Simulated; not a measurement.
## Worked example: the barrier

An elementary step of CH4N2S, closed shell (CH₄N₂S ([NH][C]([NH2])[SH]) → CH₄N₂S ([NH][C]([NH2])[SH]); bonds formed: H1–N5; bonds broken: H1–N2). “Start” is the structure reached by relaxing down from the saddle towards the reactants; PBE0-D4/def2-TZVP structures. The saddle:

H1  (-0.205, -1.349, 0.755)
N2  (-0.094, -1.033, -0.548)
C3  (-0.031, 0.117, 0.099)
S4  (0.125, 1.735, -0.539)
N5  (-0.135, -0.167, 1.383)
H6  (-0.504, -1.087, -1.470)
H7  (0.538, 1.367, -1.762)
H8  (0.306, 0.416, 2.083)
(Å)

Basis: def2-TZVPP and def2-QZVPP; cores frozen in the correlated methods.

Energies in eV:

| quantity | saddle | start |
| --- | --- | --- |
| Hartree–Fock, triple zeta (X = 3) | -14873.68839 | -14876.25036 |
| Hartree–Fock, quadruple zeta (X = 4) | -14874.18275 | -14876.74860 |
| MP2 correlation, X = 3 | -21.09599 | -20.45368 |
| MP2 correlation, X = 4 | -22.62662 | -21.97192 |
| CCSD(T) correlation, X = 3 | -22.75975 | -22.21480 |

Problem. Work out the barrier at the basis limit: extrapolate Hartree–Fock as E(X) = E∞ + A exp(−7.88 √X) and the MP2 correlation as E(X) = E∞ + B X^−2.97 (the exponents that Neese and Valeev fitted for def2-TZVPP and QZVPP), then add CCSD(T) − MP2 in triple zeta.

Solution. Each step is linear, so take the differences first (saddle − start): Hartree–Fock 2.56197 (X = 3) and 2.56585 (X = 4); MP2 correlation -0.64231 and -0.65470; CCSD(T) correlation -0.54495.
Two points give E∞ = E(4) + w [E(4) − E(3)], with w = 1/(exp(7.88 (2 − √3)) − 1) = 0.1377 for Hartree–Fock and w = 1/((4/3)^2.97 − 1) = 0.7407 for the correlation.
Hartree–Fock: 2.56585 + 0.1377 × 0.00388 = 2.5664 eV.
MP2 correlation: -0.65470 + 0.7407 × (-0.01239) = -0.6639 eV.
CCSD(T) − MP2: -0.54495 − (-0.64231) = 0.0974 eV.
Sum: 2.5664 + (-0.6639) + 0.0974 = 1.9999 eV, or 46.12 kcal/mol. Plain CCSD(T) in triple zeta gives 2.0170 eV, so the larger basis shifts the result by -0.0171 eV.

The T1 diagnostic stays at or below 0.017.

Labels in which every atom is bracketed show which atoms are joined, not bond orders.

For scale, one of the runs: CCSD(T)/def2-TZVPP, 191 basis functions, launched by `dft run in.yaml --threads 2 --pin off --events-out ev --progress --plain --max-ram 4352MiB`. The run took 64 s on 2 CPU threads of an Arm Neoverse V2 (shared host), with 2.1 GiB of host memory at its peak.
